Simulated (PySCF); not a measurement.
**Frontier levels across methods**

Species: 2-methoxyethanol, C3H8O2.
Cartesian coordinates in Å at the PBE0-D3(BJ)/def2-SVP level; atoms count from 1:
```xyz
13
C3H8O2 angstrom
C      1.9367   -0.0690    0.1795
O      0.5981    0.0594    0.5452
C     -0.3074   -0.3753   -0.4324
C     -1.6896   -0.0183    0.0631
O     -1.7984    1.3545    0.2956
H      2.2136   -1.1247   -0.0101
H      2.5526    0.3085    1.0076
H      2.1742    0.5135   -0.7327
H     -0.1099    0.1411   -1.3942
H     -0.2176   -1.4671   -0.6079
H     -2.4385   -0.3010   -0.6938
H     -1.9027   -0.6116    0.9763
H     -1.0112    1.5900    0.8037
```

Basis pcSseg-2 throughout (PySCF), one geometry. One conformer (not necessarily the lowest) at the PBE0-D3(BJ)/def2-SVP geometry, without solvent, vibrations or thermal averaging.

How do the orbital energies, the gap and the dipole change with the method?

```tsv
method	kind	HOMO (eV)	LUMO (eV)	gap (eV)	μ (D)	SCF cycles
BLYP	GGA	-6.08	-0.12	5.97	2.29	15
OPBE	GGA	-6.09	0.01	6.10	2.16	15
PBE	GGA	-6.15	-0.10	6.05	2.25	16
B97-D	GGA	-6.19	0.04	6.23	2.26	15
BP86	GGA	-6.26	0.05	6.32	2.27	15
LDA	LDA	-6.29	-0.22	6.07	2.37	14
KT2	GGA	-6.33	-0.07	6.26	2.21	15
KT3	GGA	-6.34	-0.26	6.08	2.17	14
B3LYP	global hybrid	-7.56	0.30	7.86	2.40	13
PBE0	global hybrid	-7.79	0.61	8.40	2.38	13
mPW1PW91	global hybrid	-7.82	0.58	8.41	2.39	13
HF	Hartree–Fock	-11.83	2.65	14.49	2.63	10
```

The HOMO spans 5.75 eV, from BLYP down to HF, and the gap runs from 5.97 eV (BLYP) to 14.49 eV (HF). Over the methods BLYP (0 %), OPBE (0 %), PBE (0 %), B97-D (0 %), BP86 (0 %), LDA (0 %), KT2 (0 %), KT3 (0 %), B3LYP (20 %), PBE0 (25 %), mPW1PW91 (25 %), HF (100 %), a straight line through the gap against the share of exact exchange rises by 0.84 eV for each 10 % (correlation coefficient 0.999). The dipole ranges from 2.16 D (OPBE) to 2.63 D (HF). This basis has no diffuse functions.

The vertical ΔSCF ionisation energy at CAM-B3LYP/def2-SVPD is 10.25 eV; −ε(HOMO) comes closest to it with HF (11.83 eV).

Run times: 13 timed runs behind this (inputs of 13 atoms) needed 13 to 61 s of wall time each (median 32 s), on one thread of Intel Xeon 6975P-C (where recorded). Among them: HF/pcSseg-2 NMR shielding, 13 s; B3LYP/pcSseg-2 NMR shielding, 23 s; KT3/pcSseg-2 NMR shielding, 32 s; BP86/pcSseg-2 NMR shielding, 32 s; KT2/pcSseg-2 NMR shielding, 34 s; TDDFT CAM-B3LYP/def2-SVPD, 61 s. The times give a sense of scale, and aren't a controlled comparison. Some hosts were shared with other jobs, which can slow a run.
